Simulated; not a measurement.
`N=C(O)C=CF` + H–F → `N=C(O)F` + `C=CF`  (substitution at a C–C bond)

Computed with an electronic-structure code on PBE0-D4/def2-TZVP structures; ΔE is electronic, products minus reactants. CBS: MP2 limit from def2 TZ/QZ plus the TZ coupled-cluster correction, frozen cores. This one scheme is used for every species. One conformer a species, not always the lowest.

`N=C(O)C=CF`:

Cartesian coordinates in Å:
```
N -1.113 1.042 0.754
C -0.717 0.406 -0.265
O -1.413 0.497 -1.417
C 0.442 -0.476 -0.442
C 1.357 -0.780 0.466
F 1.342 -0.305 1.710
H -0.509 0.893 1.553
H -2.155 1.088 -1.229
H 0.567 -0.926 -1.419
H 2.199 -1.438 0.290
```

H–F:

Z-matrix (Å, degrees):
```
F
H 1 0.920
```

`N=C(O)F`:

Cartesian coordinates in Å:
```
N -0.546 -0.854 0.332
C 0.117 0.181 0.115
O 0.417 0.665 -1.079
F 0.639 0.979 1.035
H -0.654 -1.036 1.324
H 0.026 0.065 -1.727
```

`C=CF`:

```xyz
6

C     0.101    0.668    0.187
C    -0.089   -0.565   -0.232
F    -0.201   -1.596    0.611
H     0.176    0.904    1.240
H     0.185    1.465   -0.539
H    -0.173   -0.876   -1.267
```

```
     species  HF/CBS(def2) energy (Eh)
`N=C(O)C=CF`                -344.81457
         H–F                -100.07071
   `N=C(O)F`                -267.91329
      `C=CF`                -176.97179
```

(1) Work out ΔE.

Largest T1 diagnostic among the species: 0.014.

Answers

(1) ΔE = (-267.91329) + (-176.97179) − (-344.81457) − (-100.07071) = 0.00020 Eh = +0.1 kcal/mol. CCSD(T)/CBS gives +8.7 kcal/mol.

The D4 term adds +2.1 kcal/mol with B3LYP and +1.2 kcal/mol with PBE0; it sums over pairs of atoms, weighted by their polarisabilities, and B3LYP, whose exchange is more repulsive, gets the larger term. In def2-TZVPP, CCSD(T) changes the Hartree–Fock value by +7.2 kcal/mol (the triples alone add +1.0 kcal/mol) and MP2 changes it by +9.3 kcal/mol.

B3LYP here is the variant with VWN-RPA as its local correlation; programs differ in this.

Wall times of runs on species here (2 to 10 atoms): PBE0-D4/def2-TZVPP single point (4 runs), 0.15 to 1.4 s each on 2 to 4 threads; PBE0-D4/def2-TZVP relaxation (4 runs), 0.76 to 15 s each on 2 to 4 threads; CCSD(T)/def2-TZVPP single point (4 runs), 0.25 to 45 s each on 2 to 4 threads; PBE0-D4/def2-TZVP vibrational analysis (3 runs), 1.2 to 36 s each on 2 threads. They ran on Arm Neoverse V2 or Intel Xeon 6975P-C (where recorded). Some hosts were shared, and the program was a development build.
